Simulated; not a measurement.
in.yaml

```yaml
crystal:
  periodic: [false, false, false]
  atoms:
    - {symbol: B, position_ang: [0.000000, 0.000000, -1.472133]}
    - {symbol: C, position_ang: [0.000000, 0.000000, -0.102133]}
    - {symbol: Si, position_ang: [0.000000, 0.000000, 1.574267]}
basis:
  gaussian: {orbitals: cc-pVDZ}
total_charge: 1
magnetization: {spin_polarized: true, initial_magnetization: 2}
correlation: {method: mp2, electrons: valence}
accuracy: high
scf: {lower_state_search: off}
```

```sh
$ dft run in.yaml --threads 1 --pin off --events-out ev --progress --plain --max-ram 2393MiB
```

Problem. Roughly how long does this take on 1 thread of Arm Neoverse V1, shared host, and how much host memory?

Solution. 1 s wall and 0.16 GiB.

```
these checks for a lower state are left out or cut short: stability, starts, cluster_reference, orbital_swaps, neighbouring_geometries, increment
916 factors; integrals over basis functions are off by at most 3.1e-9 eV
mean field evaluation 1: about -9540.1272 eV, gradient 4.1e1 eV
mean field evaluation 2: about -9540.1379 eV, gradient 4.1e1 eV
mean field evaluation 4: about -9549.9201 eV, gradient 6.0e0 eV
mean field evaluation 8: about -9550.3114 eV, gradient 3.1e-1 eV
mean field evaluation 16: about -9550.3976 eV, gradient 1.6e0 eV
mean field evaluation 32: about -9550.4355 eV, gradient 2.0e-8 eV
mean field -9550.43554433 eV, -350.9720327365 hartree, gradient 2.0e-8 eV, S^2 2.566731; 0 other end points of the search recorded, 0 dependent functions left out
7 core orbitals not correlated: weight in the atoms' cores, before any rotation towards them, 1.000 or more for the frozen orbitals, at most 0.000 for the correlated occupied ones
reference -9550.43554433 eV, -350.9720327365 hartree; 6, 4 occupied and 33, 35 virtual orbitals, 916 factors
second order -5.47893175 eV of doubles, -0.00000000 eV of singles
Total energy: -9555.91447608 eV, -351.1733797644 hartree
Checks for a lower state left out: stability, starts, cluster_reference, orbital_swaps, neighbouring_geometries, increment
```
